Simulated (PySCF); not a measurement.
Isomers of C3H6O. Gas-phase values, no solvent. One relaxed conformer stands for each flexible species; it need not be the lowest. Strings in code marks are SMILES.

Calculation: PBE-D3(BJ)/def2-TZVP // B3LYP-D3(BJ)/def2-TZVP (PySCF). All candidates: neutral, multiplicity 1. 

```
Item              Value
-------------  --------
HOMO           -5.55 eV
HOMO–LUMO gap   6.11 eV
```

Question: Say which member has these values.
(A) `C=COC` (C–C–O–C torsion 0°)
(B) `CC(C)=O`
(C) `C/C=C/O` (C–C–O–H torsion 180°)
(D) `C1COC1`

Answer: D, `C1COC1`. The others give `C=COC` (C–C–O–C torsion 0°): -5.51 eV, 5.37 eV; `C/C=C/O` (C–C–O–H torsion 180°): -5.11 eV, 5.13 eV; `CC(C)=O`: -5.60 eV, 4.07 eV
